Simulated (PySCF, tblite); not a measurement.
## sulfur trioxide and methylamine

A gas-phase complex of sulfur trioxide and methylamine; neutral, singlet. The structure comes from a short search (6 tight-binding starts) and was relaxed by PBE0-D3(BJ)/def2-SVPD; another way of binding may lie lower. No frequency run checks that it is a minimum.

```csv
part,name,SMILES,atoms,charge,multiplicity
1,sulfur trioxide,O=S(=O)=O,1–4,0,1
2,methylamine,CN,5–11,0,1
```

Coordinates in Å:
```
O1     -1.099    0.762    0.695
S2      0.039   -0.144    0.613
O3     -0.228   -1.573    0.532
O4      1.278    0.359    0.033
C5     -0.445   -0.528    3.415
N6      0.600   -0.068    2.499
H7     -0.696   -1.562    3.154
H8     -1.329    0.102    3.268
H9     -0.106   -0.470    4.456
H10     0.864    0.906    2.655
H11     1.445   -0.638    2.543
```

| contact | kind (by geometry) | distance (Å) | angle (°) |
| --- | --- | --- | --- |
| S2···N6 | bond | 1.969 | - |

The parts are joined by the bond S2–N6, so these are energies of forming such bonds; deforming the relaxed parts to their shape in the adduct costs 8.4 kcal/mol, which the interaction energies leave out.

Interaction energies are complex less parts, with the parts frozen as they stand in it; counterpoise-corrected, in kcal/mol (PySCF).

Problem. How strongly do the parts interact, level by level?

Solution. 
```json
{"level": "wB97M-D3(BJ)/def2-SVPD", "interaction": "-37.58", "superposition error removed": "-3.21"}
{"level": "PBE0-D3(BJ)/def2-SVPD", "interaction": "-39.17", "superposition error removed": "-3.29"}
```

Problem. What holds them together? Decompose the wB97M-D3(BJ)/def2-SVPD energy: frozen parts, their antisymmetrised product, then relaxation.

Solution. electrostatic -111.3, Pauli repulsion +170.8, orbital relaxation -96.4, dispersion correction -3.9 kcal/mol, which sum to the value before the counterpoise correction; the Pauli term holds the exchange-correlation of the frozen density too. Of the attraction, 53 % is electrostatic, 46 % is orbital relaxation, 2 % is dispersion correction.

The parts were also relaxed and run alone, at the levels used for the complex: shieldings by PBE0/pcSseg-2; core levels by delta-SCF with SCAN, pcX-2 on the ionised atom and pcseg-1 elsewhere, spin-free X2C (2p3/2 is the spin-free 2p value less a third of a first-order spin-orbit splitting).

Problem. What does binding change?

Solution. 
```tsv
property	alone	in the complex	change
shielding of S2 (ppm)	35.8	112.1	+76.3
shielding of N6 (ppm)	244.5	154.9	-89.6
O1 1s core level (eV)	540.44	537.95	-2.49
S2 2p3/2 core level (eV)	176.70	174.54	-2.16
N6 1s core level (eV)	405.10	408.15	+3.05
```

Cost: 5 timed runs behind this (inputs of 11 atoms) took 9.7 to 54 s of wall time each (median 27 s), on one thread of Arm Neoverse V2. Among them: PBE0/pcSseg-2 NMR shielding in PySCF, 53 s. The hosts were shared with other jobs.
